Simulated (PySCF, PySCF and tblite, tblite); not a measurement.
# 1,4-dimethoxybenzene (C₈H₁₀O₂): conformers and averaged spectra

Which conformers does 1,4-dimethoxybenzene (C₈H₁₀O₂) (`COc1ccc(OC)cc1`) populate, and what do their averaged NMR parameters look like?

Programs: PySCF 2.14.0 with density-fitted response routines of our own, and tblite 0.8.0. All values are computed, except where a source is named. Atoms count from 0 throughout.

## (1) The molecule as given

20 atoms, charge 0, multiplicity 1; geometry from: MMFF94s geometry.

Bonds of the start (Å): C0–H10 1.11, C0–H11 1.10, C0–H12 1.10, C0–O1 1.42, C2–C3 1.38, C2–C9 1.39, C3–C4 1.40, C3–H13 1.09, C4–C5 1.40, C4–H14 1.08, C5–C8 1.39, C5–O6 1.37, C7–H15 1.09, C7–H16 1.09, C7–H17 1.09, C8–C9 1.41, C8–H18 1.08, C9–H19 1.08, O1–C2 1.38, O6–C7 1.42.

## (2) GFN2-xTB relaxation, conformer 1

Job settings and geometry (Å):

```
{"job": {"xc": "GFN2-xTB", "basis": "xTB", "kind": "relax"}, "charge": 0, "multiplicity": 1}
C     -3.660300     0.119400     0.380200
O     -2.698200     0.054500    -0.660700
C     -1.374000     0.025100    -0.257200
C     -0.916300     0.078800     1.042700
C      0.459600     0.040500     1.311600
C      1.377200    -0.029800     0.254400
O      2.693000    -0.047300     0.643700
C      3.674200    -0.118000    -0.380300
C      0.919600    -0.074900    -1.053600
C     -0.465900    -0.043800    -1.303300
H     -4.658700     0.128900    -0.093600
H     -3.571300     1.045600     0.957800
H     -3.624900    -0.754700     1.043200
H     -1.583700     0.126200     1.897500
H      0.814900     0.084400     2.332700
H      3.563900    -1.048000    -0.947300
H      3.619900     0.758900    -1.033400
H      4.653400    -0.136600     0.088400
H      1.586300    -0.124300    -1.897800
H     -0.814000    -0.074500    -2.328000
```

On the command line:

```console
> OMP_NUM_THREADS=1 python ens_run.py task.json out
```

One launch serves the whole session.

Log:

```text
step      E/eV     max force
  0    -825.64298    1.319
  1    -825.68805    0.832
  2    -825.70412    0.240
  3    -825.71160    0.205
  4    -825.71754    0.186
  5    -825.72038    0.118
  6    -825.72216    0.077
  7    -825.72308    0.069
  8    -825.72373    0.055
  9    -825.72417    0.069
 10    -825.72444    0.050
 11    -825.72456    0.024
 12    -825.72456    0.024
 13    -825.72459    0.021
 14    -825.72463    0.008
 15    -825.72464    0.008
 16    -825.72465    0.008
 17    -825.72465    0.006
 18    -825.72466    0.006
 19    -825.72466    0.004
 20    -825.72466    0.004
 21    -825.72467    0.003
```

The energy fell by 0.082 eV, and the atoms moved 0.02 Å (root mean square).

**GFN2-xTB relaxation, conformer 2**

Job settings and geometry (Å):

```
{"job": {"xc": "GFN2-xTB", "basis": "xTB", "kind": "relax"}, "charge": 0, "multiplicity": 1}
C     -3.509500     0.636000     0.126300
O     -2.771500    -0.549100     0.303400
C     -1.399700    -0.458800     0.189700
C     -0.692800     0.712000    -0.116600
C      0.705200     0.666300    -0.202900
C      1.392100    -0.529200    -0.021500
O      2.752500    -0.694800    -0.094100
C      3.535400     0.459400    -0.383800
C      0.682400    -1.690200     0.276700
C     -0.719500    -1.651700     0.381800
H     -3.257900     1.390600     0.875200
H     -4.579400     0.388700     0.262600
H     -3.398500     1.031300    -0.877900
H     -1.183400     1.656000    -0.267400
H      1.219300     1.602500    -0.439000
H      3.276100     0.856700    -1.363600
H      3.418400     1.221300     0.392300
H      4.579500     0.147000    -0.408600
H      1.202600    -2.623100     0.433100
H     -1.256300    -2.560200     0.613600
```

Log:

```text
step      E/eV     max force
  0    -825.64543    1.507
  1    -825.68879    0.687
  2    -825.70159    0.240
  3    -825.70914    0.193
  4    -825.71602    0.165
  5    -825.71780    0.101
  6    -825.71922    0.078
  7    -825.72013    0.106
  8    -825.72071    0.060
  9    -825.72103    0.054
 10    -825.72126    0.040
 11    -825.72126    0.040
 12    -825.72133    0.027
 13    -825.72138    0.013
 14    -825.72140    0.009
 15    -825.72141    0.008
 16    -825.72142    0.006
 17    -825.72143    0.004
 18    -825.72143    0.005
 19    -825.72143    0.004
```

Gain 0.076 eV; displacement 0.02 Å root mean square.

## (3) Shieldings, conformer 1: PBE0/pcSseg-1

Job settings and geometry (Å):

```
{"job": {"xc": "PBE0", "basis": "pcSseg-1", "kind": "nmr", "pop": true}, "charge": 0, "multiplicity": 1}
C     -3.663115     0.121451     0.383388
O     -2.690901     0.049727    -0.629035
C     -1.374149     0.028620    -0.261725
C     -0.907711     0.072767     1.048074
C      0.450148     0.045394     1.300310
C      1.373554    -0.026260     0.261280
O      2.690322    -0.047706     0.628549
C      3.662658    -0.121936    -0.383600
C      0.907185    -0.070335    -1.048539
C     -0.450679    -0.042692    -1.300686
H     -4.623585     0.125900    -0.129871
H     -3.565046     1.039429     0.972721
H     -3.615375    -0.745442     1.051108
H     -1.589291     0.128071     1.881911
H      0.818744     0.079522     2.313401
H      3.561960    -1.039402    -0.973205
H      3.617410     0.745357    -1.050919
H      4.623024    -0.129462     0.129873
H      1.588900    -0.125911    -1.882317
H     -0.819201    -0.076413    -2.313754
```

Log:

```text
coarse grid: 17064 points
cycle   1  E = -460.5370049672  dE =  1.767e+00  |g| = 6.719e-01  |ddm| = 4.274e+00
cycle   2  E = -460.4836223295  dE =  5.338e-02  |g| = 8.890e-01  |ddm| = 1.498e+00
cycle   3  E = -460.6218027265  dE = -1.382e-01  |g| = 1.264e-01  |ddm| = 8.909e-01
cycle   4  E = -460.6247027848  dE = -2.900e-03  |g| = 3.966e-02  |ddm| = 1.246e-01
cycle   5  E = -460.6250562054  dE = -3.534e-04  |g| = 8.897e-03  |ddm| = 4.291e-02
cycle   6  E = -460.6250722810  dE = -1.608e-05  |g| = 3.266e-03  |ddm| = 1.134e-02
cycle   7  E = -460.6250747586  dE = -2.478e-06  |g| = 3.223e-04  |ddm| = 3.376e-03
final grid: 165800 points
cycle   8  E = -460.7053982985  dE = -4.580e-05  |g| = 1.481e-02  |ddm| = 5.508e-02
cycle   9  E = -460.7053501599  dE =  4.814e-05  |g| = 2.228e-02  |ddm| = 2.602e-02
cycle  10  E = -460.7054396827  dE = -8.952e-05  |g| = 2.002e-03  |ddm| = 1.738e-02
cycle  11  E = -460.7054405885  dE = -9.058e-07  |g| = 1.907e-04  |ddm| = 2.185e-03
cycle  12  E = -460.7054405952  dE = -6.684e-09  |g| = 8.292e-05  |ddm| = 2.641e-04
cycle  13  E = -460.7054405967  dE = -1.461e-09  |g| = 2.940e-05  |ddm| = 8.771e-05
cycle  14  E = -460.7054405968  dE = -1.920e-10  |g| = 3.935e-06  |ddm| = 2.794e-05
converged SCF energy = -460.7054405968

GIAO shielding tensors (ppm)
atom      isotropic    diamagn.    paramagn.     s11        s22        s33       span
  0 C      131.135     243.728    -112.593    103.244    111.680    178.481     75.236
  1 O      241.471     396.115    -154.644    143.699    289.686    291.028    147.329
  2 C       26.653     258.715    -232.062    -51.671     16.981    114.650    166.321
  3 C       73.434     259.357    -185.923    -15.451     55.153    180.600    196.052
  4 C       63.594     254.061    -190.467    -24.703     51.516    163.967    188.670
  5 C       26.643     258.712    -232.070    -51.688     16.972    114.645    166.333
  6 O      241.459     396.121    -154.662    143.675    289.668    291.035    147.359
  7 C      131.134     243.740    -112.606    103.252    111.670    178.479     75.227
  8 C       73.437     259.356    -185.919    -15.458     55.173    180.595    196.053
  9 C       63.597     254.059    -190.462    -24.691     51.500    163.982    188.673
 10 H       27.491      26.574       0.917     22.966     26.037     33.471     10.505
 11 H       28.031      28.695      -0.664     24.642     25.614     33.836      9.194
 12 H       28.031      28.699      -0.668     24.640     25.617     33.835      9.195
 13 H       24.960      33.726      -8.766     20.510     24.917     29.452      8.943
 14 H       24.520      32.436      -7.917     20.347     24.767     28.445      8.098
 15 H       28.033      28.706      -0.674     24.642     25.623     33.833      9.190
 16 H       28.030      28.694      -0.665     24.640     25.610     33.838      9.198
 17 H       27.491      26.577       0.914     22.966     26.036     33.470     10.504
 18 H       24.958      33.724      -8.766     20.509     24.916     29.451      8.942
 19 H       24.521      32.437      -7.916     20.348     24.768     28.447      8.099
```

Wall time 48 s (1 thread of Arm Neoverse V1, shared host); peak memory 0.97 GiB.

In short: HOMO -5.82 eV, LUMO -0.17 eV; dipole 0.00 D.

Orbitals, density, ELF and potential are computed afterwards from the orbital file.

Frontier orbitals at PBE0/pcSseg-1, with the share of their density that lies nearest to each atom:

| orbital | energy (eV) | lies on |
| --- | --- | --- |
| HOMO | -5.82 | C2, C5 about 16 % each; O1, O6 about 15 % each; C4, C9 about 9 % each |
| LUMO | -0.17 | C4, C9 about 20 % each; C3, C8 about 15 % each |

ELF in a plane through or near 16 of the atoms.

Ten even steps from '0' (0.00) to '9' (1.00):
```
0000000000000000000000000000
0000000000000000000000000000
0000000000000000000000000000
0000000000039830000000000000
0000000000079970031000000000
0000000133059970799000000000
0000540377018853999000000000
0007993386336974897011000000
0009998664628572250265100000
0008993186474117950332321000
0001233340597114746814998000
0000015620523758174768999000
0000001107984685337833997000
0000000009992588107730350000
0000000009970799503410000000
0000000001300799700000000000
0000000000000399300000000000
0000000000000000000000000000
0000000000000000000000000000
0000000000000000000000000000
```
The map spans 14.3 Å across and 10.0 Å up, centred on the molecule. Atoms in the plane (x, y in Å): C0 (3.7, -0.1), O1 (2.6, -1.0), C2 (1.3, -0.4), C3 (1.0, 0.9), C4 (-0.3, 1.3), C5 (-1.3, 0.4), O6 (-2.6, 1.0), C7 (-3.7, 0.1), C8 (-1.0, -0.9), C9 (0.3, -1.3), H10 (4.6, -0.7), H13 (1.8, 1.7), H14 (-0.5, 2.4), H17 (-4.6, 0.7), H18 (-1.8, -1.7), H19 (0.5, -2.4).

log10 of the density (e/Å³) in the same plane.

Ten even steps from ' ' (-4.0) to '@' (2.5):
```
                                                        
                                                        
                      ..::::..                          
                  ..::::------::......                  
              ..::::::--++++==------::..                
        ..::::--====--==****++========::::....          
      ::------==++++====****++++++**++----::::..        
    ..--==++==++**##++++**%%********++======--::..      
    ::--++******####**##******##**++==++++++==--::      
    ::--++************@@**++++****++==++****++==--..    
    ..--==++****++==++****++++**%%************++--::    
      ::--==++++++==++**##**********####******++--::    
      ..::--======++********@@**++++##**++==++==--..    
        ..::::----==**++++++****====++++==------::      
          ....::::========++****==--====--::::..        
                ..::------==++++--::::::..              
                  ......::--------::..                  
                          ....::..                      
                                                        
                                                        
```
The map spans 14.3 Å across and 10.0 Å up, centred on the molecule. Atoms in the plane (x, y in Å): C0 (3.7, -0.1), O1 (2.6, -1.0), C2 (1.3, -0.4), C3 (1.0, 0.9), C4 (-0.3, 1.3), C5 (-1.3, 0.4), O6 (-2.6, 1.0), C7 (-3.7, 0.1), C8 (-1.0, -0.9), C9 (0.3, -1.3), H10 (4.6, -0.7), H13 (1.8, 1.7), H14 (-0.5, 2.4), H17 (-4.6, 0.7), H18 (-1.8, -1.7), H19 (0.5, -2.4).

On the surface of density 0.002 e/bohr³ the electrostatic potential runs from -1.23 V near O6 to 0.91 V near H18.

## (4) Shieldings, conformer 2: PBE0/pcSseg-1

Job settings and geometry (Å):

```
{"job": {"xc": "PBE0", "basis": "pcSseg-1", "kind": "nmr", "pop": false}, "charge": 0, "multiplicity": 1}
C     -3.512258     0.640437     0.126878
O     -2.759924    -0.532911     0.305085
C     -1.400255    -0.457152     0.185403
C     -0.685506     0.693784    -0.107218
C      0.699416     0.658340    -0.206688
C      1.388960    -0.528867    -0.016008
O      2.746042    -0.674491    -0.092613
C      3.523635     0.458866    -0.384903
C      0.666874    -1.687696     0.279852
C     -0.703288    -1.652384     0.379201
H     -3.248728     1.405068     0.865509
H     -4.551842     0.348842     0.268824
H     -3.387990     1.051181    -0.880871
H     -1.185514     1.636857    -0.263519
H      1.219344     1.575603    -0.435067
H      3.272644     0.879431    -1.364589
H      3.412713     1.233262     0.381719
H      4.556145     0.112983    -0.397661
H      1.210319    -2.607201     0.427846
H     -1.265934    -2.543273     0.608147
```

Log:

```text
coarse grid: 17064 points
cycle   1  E = -460.5358851191  dE =  1.766e+00  |g| = 6.722e-01  |ddm| = 4.278e+00
cycle   2  E = -460.4788107146  dE =  5.707e-02  |g| = 8.976e-01  |ddm| = 1.533e+00
cycle   3  E = -460.6203688038  dE = -1.416e-01  |g| = 1.350e-01  |ddm| = 9.379e-01
cycle   4  E = -460.6237455874  dE = -3.377e-03  |g| = 4.507e-02  |ddm| = 1.413e-01
cycle   5  E = -460.6241945462  dE = -4.490e-04  |g| = 1.386e-02  |ddm| = 5.220e-02
cycle   6  E = -460.6242400125  dE = -4.547e-05  |g| = 4.987e-03  |ddm| = 1.833e-02
cycle   7  E = -460.6242465152  dE = -6.503e-06  |g| = 1.183e-03  |ddm| = 5.454e-03
final grid: 165800 points
cycle   8  E = -460.7057543956  dE = -5.511e-05  |g| = 1.513e-02  |ddm| = 6.572e-02
cycle   9  E = -460.7057005543  dE =  5.384e-05  |g| = 2.316e-02  |ddm| = 2.709e-02
cycle  10  E = -460.7057973481  dE = -9.679e-05  |g| = 1.974e-03  |ddm| = 1.833e-02
cycle  11  E = -460.7057982435  dE = -8.954e-07  |g| = 3.322e-04  |ddm| = 2.311e-03
cycle  12  E = -460.7057982597  dE = -1.623e-08  |g| = 2.228e-04  |ddm| = 5.256e-04
cycle  13  E = -460.7057982734  dE = -1.369e-08  |g| = 3.621e-05  |ddm| = 2.443e-04
cycle  14  E = -460.7057982737  dE = -3.189e-10  |g| = 9.118e-06  |ddm| = 4.446e-05
converged SCF energy = -460.7057982737

GIAO shielding tensors (ppm)
atom      isotropic    diamagn.    paramagn.     s11        s22        s33       span
  0 C      131.171     244.490    -113.319    103.185    111.757    178.572     75.387
  1 O      240.071     394.736    -154.666    142.496    287.803    289.912    147.416
  2 C       26.446     258.595    -232.149    -52.087     16.848    114.577    166.664
  3 C       75.402     259.290    -183.887    -12.042     57.235    181.013    193.056
  4 C       75.403     259.290    -183.887    -12.039     57.238    181.011    193.050
  5 C       26.441     258.599    -232.158    -52.088     16.835    114.576    166.663
  6 O      240.055     394.732    -154.676    142.465    287.800    289.900    147.434
  7 C      131.167     244.492    -113.324    103.183    111.753    178.566     75.383
  8 C       61.817     253.794    -191.976    -26.904     49.230    163.126    190.030
  9 C       61.817     253.791    -191.974    -26.899     49.217    163.132    190.030
 10 H       28.052      29.186      -1.134     24.667     25.702     33.786      9.119
 11 H       27.483      26.605       0.878     22.955     26.043     33.450     10.495
 12 H       28.042      29.137      -1.095     24.643     25.702     33.782      9.139
 13 H       25.070      34.526      -9.456     20.526     24.875     29.811      9.284
 14 H       25.070      34.526      -9.456     20.526     24.874     29.810      9.284
 15 H       28.045      29.144      -1.099     24.645     25.715     33.775      9.130
 16 H       28.049      29.177      -1.127     24.666     25.690     33.792      9.127
 17 H       27.483      26.604       0.880     22.956     26.044     33.450     10.495
 18 H       24.481      31.648      -7.167     20.419     24.874     28.150      7.731
 19 H       24.482      31.649      -7.167     20.420     24.875     28.151      7.731
```

It took 35 s on 1 thread of Arm Neoverse V1, shared host; peak memory 1.1 GiB.

In short: HOMO -5.85 eV, LUMO -0.14 eV; dipole 2.45 D.

## (5) Couplings, conformer 1: B3LYP/6-31G*+pcJ-1

Job settings and geometry (Å):

```
{"job": {"xc": "B3LYP", "basis": {"default": "6-31G*", "H": "pcJ-1"}, "nuclei": ["H", "F", "P", "Si", "B"], "kind": "j"}, "charge": 0, "multiplicity": 1}
C     -3.663115     0.121451     0.383388
O     -2.690901     0.049727    -0.629035
C     -1.374149     0.028620    -0.261725
C     -0.907711     0.072767     1.048074
C      0.450148     0.045394     1.300310
C      1.373554    -0.026260     0.261280
O      2.690322    -0.047706     0.628549
C      3.662658    -0.121936    -0.383600
C      0.907185    -0.070335    -1.048539
C     -0.450679    -0.042692    -1.300686
H     -4.623585     0.125900    -0.129871
H     -3.565046     1.039429     0.972721
H     -3.615375    -0.745442     1.051108
H     -1.589291     0.128071     1.881911
H      0.818744     0.079522     2.313401
H      3.561960    -1.039402    -0.973205
H      3.617410     0.745357    -1.050919
H      4.623024    -0.129462     0.129873
H      1.588900    -0.125911    -1.882317
H     -0.819201    -0.076413    -2.313754
```

Log:

```text
coarse grid: 17064 points
cycle   1  E = -461.2656705187  dE =  1.698e+00  |g| = 7.500e-01  |ddm| = 4.345e+00
cycle   2  E = -461.1684740767  dE =  9.720e-02  |g| = 1.056e+00  |ddm| = 1.661e+00
cycle   3  E = -461.3772297539  dE = -2.088e-01  |g| = 1.568e-01  |ddm| = 1.037e+00
cycle   4  E = -461.3822974956  dE = -5.068e-03  |g| = 4.017e-02  |ddm| = 1.631e-01
cycle   5  E = -461.3826612826  dE = -3.638e-04  |g| = 1.138e-02  |ddm| = 4.205e-02
cycle   6  E = -461.3826900559  dE = -2.877e-05  |g| = 3.607e-03  |ddm| = 1.397e-02
cycle   7  E = -461.3826931965  dE = -3.141e-06  |g| = 3.335e-04  |ddm| = 3.843e-03
final grid: 165800 points
cycle   8  E = -461.2993632865  dE = -5.518e-05  |g| = 7.629e-03  |ddm| = 4.485e-02
cycle   9  E = -461.2993586077  dE =  4.679e-06  |g| = 9.151e-03  |ddm| = 1.442e-02
cycle  10  E = -461.2993778689  dE = -1.926e-05  |g| = 1.655e-03  |ddm| = 7.893e-03
cycle  11  E = -461.2993783960  dE = -5.271e-07  |g| = 1.821e-04  |ddm| = 1.615e-03
cycle  12  E = -461.2993784021  dE = -6.134e-09  |g| = 6.293e-05  |ddm| = 2.109e-04
cycle  13  E = -461.2993784030  dE = -8.724e-10  |g| = 2.412e-05  |ddm| = 7.676e-05
converged SCF energy = -461.2993784030

Indirect spin-spin couplings (Hz)
  i      j    bonds     total        FC       PSO       DSO        SD
 10 H   11 H    2    -12.430   -11.848     1.963    -2.545         -
 10 H   12 H    2    -12.437   -11.855     1.962    -2.544         -
 10 H   13 H    5     -0.407    -0.050     0.801    -1.157         -
 10 H   14 H    6     -0.175     0.144     0.690    -1.009         -
 10 H   15 H    9     -0.171    -0.002     0.341    -0.509         -
 10 H   16 H    9     -0.171    -0.003     0.341    -0.509         -
 10 H   17 H    9     -0.185     0.010     0.412    -0.606         -
 10 H   18 H    6     -0.235     0.063     0.618    -0.916         -
 10 H   19 H    5     -0.155     0.070     0.543    -0.768         -
 11 H   12 H    2     -8.801    -8.310     1.887    -2.378         -
 11 H   13 H    5      0.455    -0.266    -1.445     2.165         -
 11 H   17 H    9     -0.171    -0.002     0.341    -0.509         -
 11 H   18 H    6     -0.302     0.020     0.611    -0.933         -
 11 H   19 H    5     -0.447    -0.086     0.789    -1.150         -
 12 H   13 H    5      0.454    -0.267    -1.446     2.167         -
 12 H   17 H    9     -0.171    -0.003     0.341    -0.509         -
 12 H   18 H    6     -0.302     0.020     0.611    -0.933         -
 12 H   19 H    5     -0.447    -0.085     0.789    -1.151         -
 13 H   14 H    3     10.340    10.446    -0.039    -0.067         -
 13 H   15 H    6     -0.302     0.020     0.611    -0.932         -
 13 H   16 H    6     -0.302     0.020     0.612    -0.933         -
 13 H   17 H    6     -0.235     0.063     0.618    -0.916         -
 13 H   18 H    5     -0.334     0.308     1.142    -1.784         -
 13 H   19 H    4      2.406     3.090     1.274    -1.958         -
 14 H   15 H    5     -0.447    -0.085     0.788    -1.150         -
 14 H   16 H    5     -0.448    -0.086     0.789    -1.151         -
 14 H   17 H    5     -0.155     0.070     0.543    -0.768         -
 14 H   18 H    4      2.405     3.089     1.274    -1.957         -
 14 H   19 H    5     -0.236     0.414     1.196    -1.846         -
 15 H   16 H    2     -8.799    -8.307     1.887    -2.379         -
 15 H   17 H    2    -12.435   -11.853     1.962    -2.544         -
 15 H   18 H    5      0.454    -0.268    -1.448     2.170         -
 16 H   17 H    2    -12.422   -11.840     1.963    -2.546         -
 16 H   18 H    5      0.454    -0.266    -1.443     2.163         -
 17 H   18 H    5     -0.407    -0.050     0.801    -1.157         -
 17 H   19 H    6     -0.175     0.144     0.690    -1.009         -
 18 H   19 H    3     10.340    10.446    -0.039    -0.067         -
```

Wall time 52 s (1 thread of Arm Neoverse V1, shared host); peak memory 1.1 GiB.

In short: HOMO -5.31 eV, LUMO 0.06 eV; dipole 0.00 D.

[end of part 1 of 2]
